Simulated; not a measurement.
**SiH2F− (SMILES F[SiH2-]): levels of theory compared**

Wanted: a comparison of 6 runs (HF/STO-3G, UHF/STO-3G, PBE0/STO-3G, r2SCAN0/STO-3G, BCCD(T)/STO-3G, CCSDT(Q)/STO-3G) of SiH2F−. 

Program for the calculation: unnamed code.

3 further runs of the same task are left out: 2 that didn't finish, 1 set aside as unsound or not needed.

### 1 The structure to begin with

The species is SiH2F− (4 atoms), meant as a singlet with charge -1. SMILES: `F[SiH2-]`. The Si2–F1 distance was set to 2.583 Å, away from the relaxed value. At this shape a bond of the SMILES string is far longer than usual.

Bond lengths: Si2–H3 1.529 Å, Si2–H4 1.529 Å. Angles: H3–Si2–H4 99.3°. A long bond or contact: F1–Si2 2.583 Å.

### 2 The energy at HF/STO-3G (run 1)

The input, molecule.yaml:

```yaml
crystal:
  periodic: [false, false, false]
  atoms:
    - {symbol: F, position_ang: [1.893357, 1.232076, -0.355770]}
    - {symbol: Si, position_ang: [-0.114010, -0.391590, -0.440070]}
    - {symbol: H, position_ang: [-1.185360, 0.658330, -0.143280]}
    - {symbol: H, position_ang: [0.075140, -0.957590, 0.967210]}
basis:
  gaussian:
    orbitals: STO-3G
total_charge: -1
magnetization:
  spin_polarized: false
  initial_magnetization: 0
hamiltonian:
  xc: hf
accuracy: high
```

Run with:

```bash
dft run molecule.yaml --threads 1 --pin off --max-ram 2610MiB --events-out events.jsonl --progress --plain --runs-dir runs
```

What it wrote:

```text
Warning: RAYON_NUM_THREADS=1 ignored (pool sized by the plan → 1); use --threads N
Functional definition: HF
  name "HF"
  exchange = exact_x
  correlation = 0
255 factors; integrals over basis functions are off by at most 1.7e-8 eV
mean field evaluation 1: about -10459.0321 eV, gradient 1.1e1 eV
mean field evaluation 2: about -10459.0516 eV, gradient 1.1e1 eV
mean field evaluation 4: about -10460.5894 eV, gradient 8.9e-1 eV
mean field evaluation 8: about -10460.5952 eV, gradient 3.1e-2 eV
mean field evaluation 16: about -10450.8178 eV, gradient 7.0e0 eV
mean field -10460.59519526 eV, -384.4197829796 hartree, gradient 8.2e-8 eV, S^2 0.000000; 0 other end points of the search recorded, 0 dependent functions left out
reference -10460.59519526 eV, -384.4197829796 hartree; 13, 13 occupied and 3, 3 virtual orbitals, 255 factors
Total energy: -10460.59519526 eV, -384.4197829796 hartree
```

Run time: 0.06 s. Hardware: 1 thread of Arm Neoverse V2, shared host.

### 3 A single-point energy at UHF/STO-3G (run 2)

The input, input.yaml:

```yaml
crystal:
  periodic: [false, false, false]
  atoms:
    - symbol: F
      position_ang: [1.893357, 1.232076, -0.355770]
    - symbol: Si
      position_ang: [-0.114010, -0.391590, -0.440070]
    - symbol: H
      position_ang: [-1.185360, 0.658330, -0.143280]
    - symbol: H
      position_ang: [0.075140, -0.957590, 0.967210]
basis:
  gaussian:
    orbitals: STO-3G
accuracy: high
magnetization:
  spin_polarized: true
total_charge: -1
hamiltonian:
  xc: hf
```

Run with:

```bash
dft run input.yaml --threads 1 --pin off --max-ram 2610MiB --events-out events.jsonl --progress --plain --runs-dir runs
```

What it wrote:

```text
Warning: RAYON_NUM_THREADS=1 ignored (pool sized by the plan → 1); use --threads N
Functional definition: HF
  name "HF"
  exchange = exact_x
  correlation = 0
255 factors; integrals over basis functions are off by at most 1.7e-8 eV
mean field evaluation 1: about -10459.0321 eV, gradient 7.8e0 eV
mean field evaluation 2: about -10459.0516 eV, gradient 7.8e0 eV
mean field evaluation 4: about -10460.5894 eV, gradient 6.3e-1 eV
mean field evaluation 8: about -10460.5952 eV, gradient 1.2e-5 eV
mean field evaluation 16: about -10461.8889 eV, gradient 2.4e-3 eV
mean field evaluation 32: about -10461.8817 eV, gradient 7.9e-2 eV
mean field evaluation 64: about -10460.5661 eV, gradient 4.4e0 eV
mean field evaluation 96: about -10460.8332 eV, gradient 4.8e-2 eV
mean field -10461.88182707 eV, -384.4670658267 hartree, gradient 1.7e-8 eV, S^2 0.793116; 3 other end points of the search recorded, 0 dependent functions left out
reference -10461.88182707 eV, -384.4670658267 hartree; 13, 13 occupied and 3, 3 virtual orbitals, 255 factors
Total energy: -10461.88182707 eV, -384.4670658267 hartree
```

Run time: 1.1 s. Hardware: 1 thread of Arm Neoverse V2, shared host.

Runs 3 to 5 aren't shown in full; the table further down has their settings and results.

### 4 A single-point energy at CCSDT(Q)/STO-3G (run 6)

The input, job.yaml:

```yaml
basis:
  gaussian:
    orbitals: STO-3G
crystal:
  periodic: [false, false, false]
  atoms:
    - symbol: F
      position_ang: [1.893357, 1.232076, -0.355770]
    - symbol: Si
      position_ang: [-0.114010, -0.391590, -0.440070]
    - symbol: H
      position_ang: [-1.185360, 0.658330, -0.143280]
    - symbol: H
      position_ang: [0.075140, -0.957590, 0.967210]
accuracy: high
correlation:
  method: ccsdt_q
  frozen_orbitals: {F: 1, H: 0, Si: 5}
total_charge: -1
scf:
  omitted_lower_state_checks: [cluster_reference, increment]
magnetization:
  spin_polarized: false
  initial_magnetization: 0
```

Run with:

```bash
dft run job.yaml --threads 1 --pin off --max-ram 2610MiB --events-out events.jsonl --progress --plain --runs-dir runs
```

What it wrote:

```text
Warning: RAYON_NUM_THREADS=1 ignored (pool sized by the plan → 1); use --threads N
[... 12 lines left out ...]
6 core orbitals not correlated: weight in the atoms' cores, before any rotation towards them, 1.000 or more for the frozen orbitals, at most 0.000 for the correlated occupied ones
[... 45 lines left out ...]
WARN: these amplitudes may be one of several solutions (largest doubles amplitude 0.42, level shift 2.10 eV)
Total energy: -10463.59642275 eV, -384.5300760558 hartree
Checks for a lower state left out: cluster_reference, increment
```

Wall time 0.2 s (1 thread of Arm Neoverse V2, shared host).

### 5 Overview of the runs

| run | level | frozen core orbitals | energy (Eh) | wall time |
| --- | --- | --- | --- | --- |
| 1 | HF/STO-3G | – | -384.419783 | 0.06 s |
| 2 | UHF/STO-3G | – | -384.467066 | 1.1 s |
| 3 | PBE0/STO-3G | – | -385.199814 | 0.64 s |
| 4 | r2SCAN0/STO-3G | – | -385.350064 | 1.8 s |
| 5 | BCCD(T)/STO-3G | 6 | -384.530131 | 0.14 s |
| 6 | CCSDT(Q)/STO-3G | 6 | -384.530076 | 0.2 s |

### 6 Outcome

| quantity | value |
| --- | --- |
| run 6: total energy | -384.53008 Eh |
| run 6: correlation energy (6 core orbitals frozen) | -110.3 mEh |
| run 6: T1 diagnostic | 0.057 |

**Reading.** Below the UHF energy at the same shape and in the same basis (STO-3G): BCCD(T) -63.1 mEh; CCSDT(Q) -63.0 mEh. Some of these start from another determinant than that one, so these aren't their correlation energies. Totals of different functionals can't be ranked against each other. In runs 5, 6 the log says that unrestricted orbitals would lower the reference, so the values rest on an unstable closed-shell determinant (other closed-shell runs at this shape may share the fault). In runs 1, 2, 3, 4, 5, 6 the basis is minimal, so the values are rough. Spin contamination of the reference: run 2 ⟨S²⟩ = 0.79. Where it is this large, the reference is a mixture of spin states, and values that rest on it are in doubt. All runs together took 4 s, the longest 1.8 s.
